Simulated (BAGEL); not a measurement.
# ROHF/6-31G(d) (density fitting with qzvpp-jkfit, spherical functions) run of SiH3S (SMILES [SiH2]S)

Aim: the vertical doublet–quartet gap of SiH3S at ROHF/6-31G* (density fitting with qzvpp-jkfit, spherical functions), from 2 runs. 

The calculation is run with BAGEL 1.2.2.

6 further runs of the same task are left out: 4 that didn't finish, 2 set aside as unsound or not needed.

## (1) Starting point

SiH3S: 5 atoms, total charge 0, spin state doublet. As SMILES, `[SiH2]S`. Geometry: relaxed at PBE0-D4/def2-TZVP. This is one conformer, not always the lowest.

Bond lengths: Si1–S2 2.132 Å, Si1–H3 1.492 Å, Si1–H4 1.488 Å, S2–H5 1.344 Å. Angles: Si1–S2–H5 94.7°, S2–Si1–H3 111.4°, S2–Si1–H4 105.0°, H3–Si1–H4 110.5°.

## (2) A single-point energy at ROHF/6-31G(d) (density fitting with qzvpp-jkfit, spherical functions)

Contents of input.json:

```json
{ "bagel": [

{
  "title": "molecule",
  "basis": "6-31gs.json",
  "df_basis": "qzvpp-jkfit",
  "angstrom": "true",
  "geometry": [
    { "atom": "Si", "xyz": [      -0.096300,      -0.694000,      -0.309300 ] },
    { "atom": "S", "xyz": [       0.273100,       1.406000,      -0.294500 ] },
    { "atom": "H", "xyz": [      -0.094500,      -1.256800,       1.073000 ] },
    { "atom": "H", "xyz": [      -1.440300,      -0.843200,      -0.929900 ] },
    { "atom": "H", "xyz": [       1.407800,       1.314300,       0.419300 ] }
  ]
},

{
  "title": "rohf",
  "nopen": 1
},

{
  "title": "print",
  "file": "orbitals.molden",
  "orbitals": "true"
}

]}
```

The basis set 6-31G* is read from a file made from the Basis Set Exchange's data (not shown).

On the command line:

```bash
$ BAGEL_NUM_THREADS=1 BAGEL input.json > input.out
```

Log:

```text
* using 1 threads per process

  ===============================================================
  ===============================================================

  *** Geometry ***

  { "atom" : "Si", "xyz" : [     -0.181981,     -1.311470,     -0.584492 ] },
  { "atom" : "S", "xyz" : [      0.516084,      2.656955,     -0.556524 ] },
  { "atom" : "H", "xyz" : [     -0.178579,     -2.375008,      2.027676 ] },
  { "atom" : "H", "xyz" : [     -2.721773,     -1.593417,     -1.757256 ] },
  { "atom" : "H", "xyz" : [      2.660356,      2.483667,      0.792362 ] },

  Number of auxiliary basis functions:      310

  Since a DF basis is specified, we compute 2- and 3-index integrals:
    o Being stored without compression. Storage requirement is 0.004 GB

  Number of basis functions:       42
  Number of electrons      :       33

    * METHOD: MOLECULE                             0.09

  *** Open-shell HF ***

  === Nuclear Repulsion ===
    80.9278954142

      * DIIS with orbital gradients will be used.

  === ROHF iteration (6-31gs.json) ===
      0       -688.10422457          0.02307002           0.02
      1       -688.14140851          0.00740416           0.02
      2       -688.14655063          0.00283866           0.02
      3       -688.14772167          0.00126088           0.02
      4       -688.14806437          0.00034305           0.02
      5       -688.14816850          0.00009909           0.02
      6       -688.14819446          0.00002346           0.02
      7       -688.14820329          0.00000864           0.02
      8       -688.14820414          0.00000190           0.02
      9       -688.14820461          0.00000074           0.02
     10       -688.14820467          0.00000034           0.02
     11       -688.14820467          0.00000011           0.02
     12       -688.14820467          0.00000005           0.02
     13       -688.14820467          0.00000002           0.02
     14       -688.14820467          0.00000001           0.02
    * SCF iteration converged.

    * S^2 (ROHF) is 0.7500

    * Permanent dipole moment:
           (   -0.295817,     0.538054,    -0.168906) a.u.

    * METHOD: ROHF                                 0.39

    * METHOD: PRINT                                0.00

  ===============================================================
```

It took 1.4 s on 1 thread of Intel Xeon 6975P-C (Granite Rapids), shared host; peak memory 0.079 GiB.

## (3) The quartet, same level

Contents of hf.json:

```json
{ "bagel" : [

{
  "title" : "molecule",
  "basis" : "6-31gs.json",
  "df_basis" : "qzvpp-jkfit",
  "angstrom" : true,
  "geometry" : [
    { "atom" : "Si", "xyz" : [      -0.096300,      -0.694000,      -0.309300 ] },
    { "atom" : "S", "xyz" : [       0.273100,       1.406000,      -0.294500 ] },
    { "atom" : "H", "xyz" : [      -0.094500,      -1.256800,       1.073000 ] },
    { "atom" : "H", "xyz" : [      -1.440300,      -0.843200,      -0.929900 ] },
    { "atom" : "H", "xyz" : [       1.407800,       1.314300,       0.419300 ] }
  ]
},

{
  "title" : "rohf",
  "nopen" : 3
},

{
  "title" : "print",
  "file" : "orbitals.molden",
  "orbitals" : true
}

]}
```

The basis set 6-31G* is read from a file made from the Basis Set Exchange's data (not shown).

On the command line:

```bash
$ BAGEL_NUM_THREADS=1 BAGEL hf.json > hf.out
```

Log:

```text
* using 1 threads per process

  ===============================================================
  ===============================================================

  *** Geometry ***

  { "atom" : "Si", "xyz" : [     -0.181981,     -1.311470,     -0.584492 ] },
  { "atom" : "S", "xyz" : [      0.516084,      2.656955,     -0.556524 ] },
  { "atom" : "H", "xyz" : [     -0.178579,     -2.375008,      2.027676 ] },
  { "atom" : "H", "xyz" : [     -2.721773,     -1.593417,     -1.757256 ] },
  { "atom" : "H", "xyz" : [      2.660356,      2.483667,      0.792362 ] },

  Number of auxiliary basis functions:      310

  Since a DF basis is specified, we compute 2- and 3-index integrals:
    o Being stored without compression. Storage requirement is 0.004 GB

  Number of basis functions:       42
  Number of electrons      :       33

    * METHOD: MOLECULE                             0.07

  *** Open-shell HF ***

  === Nuclear Repulsion ===
    80.9278954142

      * DIIS with orbital gradients will be used.

  === ROHF iteration (6-31gs.json) ===
      0       -687.86407171          0.02055922           0.02
      1       -687.90769811          0.00746329           0.02
      2       -687.91585066          0.00340472           0.02
      3       -687.91825862          0.00154316           0.02
      4       -687.91903649          0.00072396           0.02
      5       -687.91937342          0.00047541           0.02
      6       -687.91957093          0.00031096           0.02
      7       -687.91973669          0.00018812           0.02
      8       -687.91979375          0.00014033           0.02
      9       -687.91985486          0.00013004           0.02
     10       -687.91987344          0.00012546           0.02
     11       -687.91992265          0.00012670           0.02
     12       -687.92006034          0.00010678           0.02
     13       -687.92017952          0.00009450           0.02
     14       -687.92003197          0.00018483           0.02
     15       -687.92030307          0.00010683           0.02
     16       -687.92027681          0.00008280           0.02
     17       -687.92027957          0.00008197           0.02
     18       -687.92031222          0.00012577           0.02
     19       -687.92026977          0.00007882           0.02
     20       -687.92029907          0.00001997           0.02
     21       -687.92029097          0.00000423           0.02
     22       -687.92028995          0.00000218           0.02
     23       -687.92029020          0.00000146           0.02
     24       -687.92029018          0.00000100           0.02
     25       -687.92029024          0.00000069           0.02
     26       -687.92029026          0.00000050           0.02
     27       -687.92029021          0.00000038           0.02
     28       -687.92029023          0.00000029           0.02
     29       -687.92029023          0.00000023           0.02
     30       -687.92029018          0.00000016           0.02
     31       -687.92029019          0.00000011           0.02
     32       -687.92029018          0.00000007           0.02
     33       -687.92029017          0.00000004           0.02
     34       -687.92029016          0.00000002           0.02
     35       -687.92029016          0.00000001           0.02
    * SCF iteration converged.

    * S^2 (ROHF) is 3.7500

    * Permanent dipole moment:
           (   -0.690197,    -1.693470,    -0.100672) a.u.

    * METHOD: ROHF                                 0.77

    * METHOD: PRINT                                0.00

  ===============================================================
```

Run time: 1.6 s. Hardware: 1 thread of Intel Xeon 6975P-C (Granite Rapids), shared host; peak memory 0.079 GiB.

## (4) Results

At ROHF/6-31G* (density fitting with qzvpp-jkfit, spherical functions):

| quantity | value |
| --- | --- |
| doublet: total energy | -688.14820 Eh |
| doublet: dipole moment | 1.62 D |
| doublet: ⟨S²⟩ | 0.750 |
| quartet: total energy | -687.92029 Eh |
| quartet: dipole moment | 4.66 D |
| quartet: ⟨S²⟩ | 3.750 |
| vertical energy of the quartet above the doublet | 6.202 eV |

In words: At this shape the quartet lies 6.20 eV (143 kcal/mol) above the doublet.
